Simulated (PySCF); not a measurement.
# C6H6 (benzene): levels of theory compared

We compute a comparison of 3 runs (HF/def2-SVP, B3LYP/6-31G*, MP2/def2-SVPD) of C6H6 (benzene). 

Program for the calculation: PySCF 2.14.0.

1 further run of the same task is left out (set aside as unsound or not needed).

**1. The system as given**

The species is C6H6 (12 atoms), meant as a singlet with charge 0. SMILES: `c1ccccc1`. The coordinates come from a PBE0-D4/def2-TZVP relaxation.

Bond lengths: C1–C2 1.387 Å, C2–C3 1.387 Å, C3–C4 1.387 Å, C4–C5 1.387 Å, C1–C6 1.387 Å, C5–C6 1.387 Å, C1–H7 1.084 Å, C2–H8 1.084 Å, C3–H9 1.084 Å, C4–H10 1.084 Å, C5–H11 1.084 Å, C6–H12 1.084 Å. Some angles: C1–C2–C3 120.0°, C2–C1–C6 120.0°, C2–C3–C4 120.0°, C3–C4–C5 120.0°, C4–C5–C6 120.0°, C1–C6–C5 120.0°, C1–C2–H8 120.0°, C3–C2–H8 120.0°, C2–C1–H7 120.0°, C6–C1–H7 120.0°.

**2. Energy and forces at HF/def2-SVP (run 1)**

Input file calc.py:

```python
from pyscf import gto

mol = gto.M(
    atom=[
    ('C', (-0.870060, -0.988190, 0.437590)),
    ('C', (0.374170, -0.845270, 1.034690)),
    ('C', (1.244250, 0.142930, 0.597090)),
    ('C', (0.870080, 0.988190, -0.437610)),
    ('C', (-0.374150, 0.845260, -1.034720)),
    ('C', (-1.244230, -0.142930, -0.597110)),
    ('H', (-1.549930, -1.760350, 0.779580)),
    ('H', (0.666480, -1.505780, 1.843210)),
    ('H', (2.216480, 0.254660, 1.063680)),
    ('H', (1.549930, 1.760370, -0.779580)),
    ('H', (-0.666490, 1.505790, -1.843200)),
    ('H', (-2.216500, -0.254670, -1.063620)),
],
    basis='def2-svp',
    max_memory=1860,
    verbose=4,
)

mf = mol.RHF()
mf.conv_tol = 1e-10
mf.kernel()
if not mf.converged:
    mf = mf.newton().run(mf.mo_coeff, mf.mo_occ)

etot = mf.e_tot
print('E = %.10f Eh' % etot)
grad = mf.nuc_grad_method().kernel()
mf.analyze()
```

Started as:

```console
$ OMP_NUM_THREADS=1 python calc.py
```

What it wrote:

```text
PySCF version 2.14.0

[... 87 lines left out ...]
MO #4   energy= -11.2348386626642  occ= 2
[... 10 lines left out ...]
MO #15  energy= -0.589524725332861 occ= 2
[... 10 lines left out ...]
MO #26  energy= 0.221786872099473  occ= 0
[... 10 lines left out ...]
MO #37  energy= 0.589293307380982  occ= 0
[... 10 lines left out ...]
MO #48  energy= 0.838863372278274  occ= 0
[... 10 lines left out ...]
MO #59  energy= 1.03123690329143   occ= 0
[... 10 lines left out ...]
MO #70  energy= 1.57004320006807   occ= 0
[... 10 lines left out ...]
MO #81  energy= 2.05277143462613   occ= 0
[... 10 lines left out ...]
MO #92  energy= 2.46633504020389   occ= 0
[... 10 lines left out ...]
MO #103 energy= 2.96065178258192   occ= 0
[... 10 lines left out ...]
MO #114 energy= 4.08700333143209   occ= 0
[... 90 lines left out ...]
pop of  6 H 2pz           0.00034
pop of  7 H 1s            0.89594
pop of  7 H 2s            0.00984
pop of  7 H 2px           0.00028
pop of  7 H 2py           0.00084
pop of  7 H 2pz           0.00118
pop of  8 H 1s            0.89594
pop of  8 H 2s            0.00984
pop of  8 H 2px           0.00163
pop of  8 H 2py           0.00018
pop of  8 H 2pz           0.00050
pop of  9 H 1s            0.89594
pop of  9 H 2s            0.00984
pop of  9 H 2px           0.00087
pop of  9 H 2py           0.00109
pop of  9 H 2pz           0.00034
pop of  10 H 1s           0.89594
pop of  10 H 2s           0.00984
pop of  10 H 2px          0.00028
pop of  10 H 2py          0.00084
pop of  10 H 2pz          0.00118
pop of  11 H 1s           0.89594
pop of  11 H 2s           0.00984
pop of  11 H 2px          0.00163
pop of  11 H 2py          0.00018
pop of  11 H 2pz          0.00050
 ** Mulliken atomic charges  **
charge of    0C =     -0.09191
charge of    1C =     -0.09191
charge of    2C =     -0.09191
charge of    3C =     -0.09191
charge of    4C =     -0.09191
charge of    5C =     -0.09191
charge of    6H =      0.09191
charge of    7H =      0.09191
charge of    8H =      0.09191
charge of    9H =      0.09191
charge of   10H =      0.09191
charge of   11H =      0.09191
Dipole moment(X, Y, Z, Debye): -0.00004,  0.00005,  0.00007
```

Run time: 16 s. Hardware: 1 thread of Intel Xeon at 2.70GHz, shared host; peak memory 0.28 GiB.

**3. Energy and gradient at B3LYP/6-31G(d) (spherical functions) (run 2)**

Input file input.xyz:

```xyz
12

C     -0.870060    -0.988190     0.437590
C      0.374170    -0.845270     1.034690
C      1.244250     0.142930     0.597090
C      0.870080     0.988190    -0.437610
C     -0.374150     0.845260    -1.034720
C     -1.244230    -0.142930    -0.597110
H     -1.549930    -1.760350     0.779580
H      0.666480    -1.505780     1.843210
H      2.216480     0.254660     1.063680
H      1.549930     1.760370    -0.779580
H     -0.666490     1.505790    -1.843200
H     -2.216500    -0.254670    -1.063620
```

Input file input.py:

```python
# c1ccccc1
from pyscf import gto, dft

mol = gto.M(
    atom='input.xyz',
    verbose=4,
    basis='6-31g*',
    charge=0,
    max_memory=1860,
)

mf = dft.RKS(mol)
mf.xc = 'b3lyp'
mf.conv_tol = 1e-10
mf.grids.level = 5
mf.kernel()
if not mf.converged:
    mf = mf.newton().run(mf.mo_coeff, mf.mo_occ)

etot = mf.e_tot
print('Final energy', etot)
grad = mf.nuc_grad_method().kernel()
mf.analyze()
```

Started as:

```console
$ OMP_NUM_THREADS=1 python input.py
```

What it wrote:

```text
PySCF version 2.14.0

[... 93 lines left out ...]
One-electron Energy =                 -716.228890877011281
[... 10 lines left out ...]
MO #6   energy= -10.177924650165   occ= 2
[... 8 lines left out ...]
MO #15  energy= -0.418005201947393 occ= 2
[... 8 lines left out ...]
MO #24  energy= 0.0912704558813227 occ= 0
[... 8 lines left out ...]
MO #33  energy= 0.324265648588523  occ= 0
[... 8 lines left out ...]
MO #42  energy= 0.601292633637672  occ= 0
[... 8 lines left out ...]
MO #51  energy= 0.842168598689284  occ= 0
[... 8 lines left out ...]
MO #60  energy= 1.09073460207484   occ= 0
[... 8 lines left out ...]
MO #69  energy= 1.49017166650206   occ= 0
[... 8 lines left out ...]
MO #78  energy= 2.08333875392401   occ= 0
[... 8 lines left out ...]
MO #87  energy= 2.55181436952875   occ= 0
[... 8 lines left out ...]
MO #96  energy= 3.44135864404773   occ= 0
[... 72 lines left out ...]
pop of  5 C 1s            1.99988
pop of  5 C 2s            0.96526
pop of  5 C 3s            0.00541
pop of  5 C 2px           1.06974
pop of  5 C 2py           1.01753
pop of  5 C 2pz           1.02626
pop of  5 C 3px           0.00520
pop of  5 C 3py           0.00593
pop of  5 C 3pz           0.00500
pop of  5 C 3dxy          0.00122
pop of  5 C 3dyz          0.00121
pop of  5 C 3dz^2         0.00079
pop of  5 C 3dxz          0.00130
pop of  5 C 3dx2-y2       0.00107
pop of  6 H 1s            0.88598
pop of  6 H 2s            0.00823
pop of  7 H 1s            0.88598
pop of  7 H 2s            0.00823
pop of  8 H 1s            0.88598
pop of  8 H 2s            0.00823
pop of  9 H 1s            0.88598
pop of  9 H 2s            0.00823
pop of  10 H 1s           0.88598
pop of  10 H 2s           0.00823
pop of  11 H 1s           0.88598
pop of  11 H 2s           0.00823
 ** Mulliken atomic charges  **
charge of    0C =     -0.10579
charge of    1C =     -0.10579
charge of    2C =     -0.10579
charge of    3C =     -0.10579
charge of    4C =     -0.10579
charge of    5C =     -0.10579
charge of    6H =      0.10579
charge of    7H =      0.10579
charge of    8H =      0.10579
charge of    9H =      0.10579
charge of   10H =      0.10579
charge of   11H =      0.10579
Dipole moment(X, Y, Z, Debye): -0.00003,  0.00004,  0.00006
```

It took 47 s on 1 thread of Intel Xeon at 2.70GHz, shared host; peak memory 0.98 GiB.

**4. Energy and gradient at MP2/def2-SVPD (run 3)**

Input file mol.xyz:

```xyz
12
C6H6
C     -0.870060    -0.988190     0.437590
C      0.374170    -0.845270     1.034690
C      1.244250     0.142930     0.597090
C      0.870080     0.988190    -0.437610
C     -0.374150     0.845260    -1.034720
C     -1.244230    -0.142930    -0.597110
H     -1.549930    -1.760350     0.779580
H      0.666480    -1.505780     1.843210
H      2.216480     0.254660     1.063680
H      1.549930     1.760370    -0.779580
H     -0.666490     1.505790    -1.843200
H     -2.216500    -0.254670    -1.063620
```

Input file run.py:

```python
import pyscf.grad
from pyscf import gto, mp

system = gto.M(
    atom='mol.xyz',
    basis='def2-svpd',
    verbose=3,
    max_memory=1860,
    charge=0,
)

calc0 = system.RHF()
calc0.conv_tol = 1e-10
calc0.kernel()
if not calc0.converged:
    calc0 = calc0.newton().run(calc0.mo_coeff, calc0.mo_occ)

pt = mp.MP2(calc0, frozen=6).run()
e_final = pt.e_tot
print('E = %.10f Eh' % e_final)
grad = pt.Gradients().kernel()
dip = calc0.dip_moment()
pop, q = calc0.mulliken_pop()
```

Started as:

```console
$ OMP_NUM_THREADS=1 python run.py
```

What it wrote:

```text
converged SCF energy = -230.540151184754
[... 11 lines left out ...]
Dipole moment(X, Y, Z, Debye): -0.00005,  0.00005,  0.00008
[... 142 lines left out ...]
pop of  8 H 3px           0.03892
pop of  8 H 3py           0.00427
pop of  8 H 3pz           0.01558
pop of  9 H 1s            0.77305
pop of  9 H 2s           -0.25137
pop of  9 H 2px           0.00922
pop of  9 H 2py           0.01150
pop of  9 H 2pz           0.00485
pop of  9 H 3px           0.01551
pop of  9 H 3py           0.03258
pop of  9 H 3pz           0.01068
pop of  10 H 1s           0.77305
pop of  10 H 2s          -0.25147
pop of  10 H 2px          0.00396
pop of  10 H 2py          0.00926
pop of  10 H 2pz          0.01235
pop of  10 H 3px         -0.00278
pop of  10 H 3py          0.02485
pop of  10 H 3pz          0.03671
pop of  11 H 1s           0.77304
pop of  11 H 2s          -0.25153
pop of  11 H 2px          0.01598
pop of  11 H 2py          0.00334
pop of  11 H 2pz          0.00626
pop of  11 H 3px          0.03894
pop of  11 H 3py          0.00427
pop of  11 H 3pz          0.01557
 ** Mulliken atomic charges  **
charge of    0C =     -0.39420
charge of    1C =     -0.39407
charge of    2C =     -0.39393
charge of    3C =     -0.39414
charge of    4C =     -0.39399
charge of    5C =     -0.39396
charge of    6H =      0.39391
charge of    7H =      0.39403
charge of    8H =      0.39416
charge of    9H =      0.39397
charge of   10H =      0.39408
charge of   11H =      0.39415
```

It took 2.3 min on 1 thread of Intel Xeon at 2.70GHz, shared host; peak memory 1.8 GiB.

**5. The series**

```csv
run,level,integration grid,frozen core orbitals,energy (Eh),dipole moment (D) of the reference,HOMO energy (eV),LUMO energy (eV),wall time
1,HF/def2-SVP,–,–,-230.536021,0.00,-9.22,3.68,16 s
2,B3LYP/6-31G* (spherical functions),5,–,-232.243279,0.00,-6.73,0.16,47 s
3,MP2/def2-SVPD,–,6,-231.352527,0.00,-9.24,3.20,2.3 min
```

**6. Summary of results**

| quantity | value |
| --- | --- |
| run 3: total energy | -231.35253 Eh |
| run 3: dipole moment (Hartree–Fock density) | 0.00 D |
| run 3: HOMO energy (Hartree–Fock orbitals) | -9.24 eV |
| run 3: LUMO energy (Hartree–Fock orbitals) | 3.20 eV |
| run 3: HOMO–LUMO gap (Hartree–Fock orbitals) | 12.44 eV |
| run 3: correlation energy (6 core orbitals frozen) | -812.4 mEh |
| run 3: largest force on an atom | 0.500 eV/Å |

All runs together took 3.4 min, the longest 2.3 min.
